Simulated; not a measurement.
Input (wB97X-V/def2-TZVP):

Input:
```yaml
crystal:
  periodic: [false, false, false]
  atoms:
    - {symbol: O, position_ang: [0.00702152, 0.00134342, 0.11666744]}
    - {symbol: H, position_ang: [-0.04995842, 0.75929218, -0.47415850]}
    - {symbol: H, position_ang: [-0.00621371, -0.77003954, -0.45918106]}
basis:
  gaussian:
    orbitals: def2-TZVP
hamiltonian:
  xc: {name: wB97X-V}
relax: {f_tol: 0.003, max_steps: 100}
```

End of the output:

```
78 factors; integrals over basis functions are off by at most 2.4e-6 eV
mean field: 0.09 GiB planned
mean field evaluation 1: about -2076.7959 eV, gradient 4.4e1 eV
mean field evaluation 2: about -2076.6800 eV, gradient 4.6e1 eV
mean field evaluation 4: about -2079.7925 eV, gradient 2.7e-1 eV
mean field evaluation 8: about -2079.7938 eV, gradient 1.4e-3 eV
mean field -2079.79381825 eV, -76.4310130859 hartree, gradient 3.6e-5 eV, S^2 0.000000; 0 other end points of the search recorded, 0 dependent functions left out
the calculation of the forces begins
reference -2079.79381737 eV, -76.4310130535 hartree; 5, 5 occupied and 38, 38 virtual orbitals, 239 factors
relax step   1: F+E_penalty+E_count = -2079.79381825 eV  Δ(F+E_penalty+E_count) = +0.000e0 eV  max|allowed force component| = 7.197e-2 eV/Å  Δτ_max = 0.0000 Å  (23 SCF iters, accepted)
these checks for a lower state are left out or cut short: starts, cluster_reference, orbital_swaps, neighbouring_geometries, increment
integrals: 0.01 GiB planned
239 factors; their error is unknown
integrals: 0.04 GiB planned
78 factors; integrals over basis functions are off by at most 2.4e-6 eV
mean field: 0.09 GiB planned
mean field evaluation 16: about -2079.7938 eV, gradient 2.8e-1 eV
mean field -2079.79391169 eV, -76.4310165197 hartree, gradient 1.9e-5 eV, S^2 0.000000; 0 other end points of the search recorded, 0 dependent functions left out
the calculation of the forces begins
reference -2079.79391081 eV, -76.4310164873 hartree; 5, 5 occupied and 38, 38 virtual orbitals, 239 factors
relax step   2: F+E_penalty+E_count = -2079.79391169 eV  Δ(F+E_penalty+E_count) = -9.344e-5 eV  max|allowed force component| = 1.563e-2 eV/Å  Δτ_max = 0.0011 Å  (29 SCF iters, accepted)
these checks for a lower state are left out or cut short: starts, cluster_reference, orbital_swaps, neighbouring_geometries, increment
integrals: 0.01 GiB planned
239 factors; their error is unknown
integrals: 0.04 GiB planned
78 factors; integrals over basis functions are off by at most 2.4e-6 eV
mean field: 0.09 GiB planned
mean field -2079.79391592 eV, -76.4310166750 hartree, gradient 2.0e-5 eV, S^2 0.000000; 0 other end points of the search recorded, 0 dependent functions left out
the calculation of the forces begins
reference -2079.79391504 eV, -76.4310166427 hartree; 5, 5 occupied and 38, 38 virtual orbitals, 239 factors
relax step   3: F+E_penalty+E_count = -2079.79391592 eV  Δ(F+E_penalty+E_count) = -4.226e-6 eV  max|allowed force component| = 3.967e-4 eV/Å  Δτ_max = 0.0003 Å  (29 SCF iters, accepted)
integrals: 0.01 GiB planned
239 factors; their error is unknown
integrals: 0.04 GiB planned
78 factors; integrals over basis functions are off by at most 2.4e-6 eV
mean field: 0.09 GiB planned
mean field evaluation 32: about -2079.7938 eV, gradient 2.8e-1 eV
mean field -2079.79391592 eV, -76.4310166750 hartree, gradient 2.0e-5 eV, S^2 0.000000; 1 other end points of the search recorded, 0 dependent functions left out
the calculation of the forces begins
reference -2079.79391504 eV, -76.4310166427 hartree; 5, 5 occupied and 38, 38 virtual orbitals, 239 factors
Total energy: -2079.79391504 eV, -76.4310166427 hartree
Atom 0 at     0.007005     0.001340     0.116394 Å, force    -0.000024    -0.000005    -0.000397 eV/Å
Atom 1 at    -0.049912     0.757947    -0.474008 Å, force     0.000009     0.000102     0.000197 eV/Å
Atom 2 at    -0.006244    -0.768691    -0.459057 Å, force     0.000015    -0.000097     0.000199 eV/Å
Dipole moment:    -0.025947    -0.004964    -0.431121 e Å
```
